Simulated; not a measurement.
Input file:

```yaml
crystal:
  periodic: [false, false, false]
  atoms:
    - {symbol: Cl, position_ang: [-0.006241, -0.253306, 1.645184]}
    - {symbol: Ga, position_ang: [-0.007074, 0.351914, -0.395362]}
    - {symbol: F, position_ang: [0.040890, -0.914757, -1.571242]}
    - {symbol: H, position_ang: [-0.061887, 1.808480, -0.902604]}
basis:
  gaussian: {orbitals: cc-pVDZ}
magnetization: {spin_polarized: false}
correlation: {method: ccsd, electrons: all}
output: {forces: true}
```

```sh
$ dft run in.yaml --threads 1 --pin off --events-out ev --progress --plain --max-ram 2393MiB
```

Output:

```
694 factors; integrals over basis functions are off by at most 6.8e-4 eV
mean field evaluation 1: about -67559.4512 eV, gradient 3.1e1 eV
mean field evaluation 2: about -67559.4736 eV, gradient 3.1e1 eV
mean field evaluation 4: about -67561.5357 eV, gradient 1.7e0 eV
mean field evaluation 8: about -67561.5542 eV, gradient 1.2e-1 eV
mean field evaluation 16: about -67560.8420 eV, gradient 2.1e1 eV
mean field -67561.55426035 eV, -2482.8413242015 hartree, gradient 2.0e-6 eV, S^2 0.000000; 0 other end points of the search recorded, 0 dependent functions left out
reference -67561.55426035 eV, -2482.8413242015 hartree; 29, 29 occupied and 35, 35 virtual orbitals, 694 factors
second order -11.42849734 eV of doubles, -0.00000000 eV of singles
cycle   1  -11.60472830 eV  change   -1.8e-1 eV  update   8.6e-2
cycle   2  -11.87453617 eV  change   -2.7e-1 eV  update   2.7e-2
cycle   3  -11.95180281 eV  change   -7.7e-2 eV  update   1.6e-2
cycle   4  -11.94938169 eV  change    2.4e-3 eV  update   3.8e-3
cycle   5  -11.94625921 eV  change    3.1e-3 eV  update   1.6e-3
cycle   6  -11.94647896 eV  change   -2.2e-4 eV  update   4.5e-4
cycle   7  -11.94643810 eV  change    4.1e-5 eV  update   1.6e-4
cycle   8  -11.94638822 eV  change    5.0e-5 eV  update   4.7e-5
cycle   9  -11.94640611 eV  change   -1.8e-5 eV  update   1.6e-5
cycle  10  -11.94640986 eV  change   -3.8e-6 eV  update   5.8e-6
the calculation of the forces begins
Total energy: -67573.50067021 eV, -2483.2803466663 hartree
Atom 0 at    -0.006241    -0.253306     1.645184 Å, force     0.008344    -0.100788     0.278185 eV/Å
Atom 1 at    -0.007074     0.351914    -0.395362 Å, force    -0.056142     0.856516     0.315932 eV/Å
Atom 2 at     0.040890    -0.914757    -1.571242 Å, force     0.039918    -0.831671    -0.649041 eV/Å
Atom 3 at    -0.061887     1.808480    -0.902604 Å, force     0.007879     0.075944     0.054925 eV/Å
Dipole moment:    -0.007587     0.390965    -0.019349 e Å
```

Forces (eV/Å):
```
Cl   0.008 -0.101  0.278
Ga  -0.056  0.857  0.316
F    0.040 -0.832 -0.649
H    0.008  0.076  0.055
```

Ran on 1 thread of Arm Neoverse V1, shared host: 18 s wall, 0.29 GiB peak host memory.
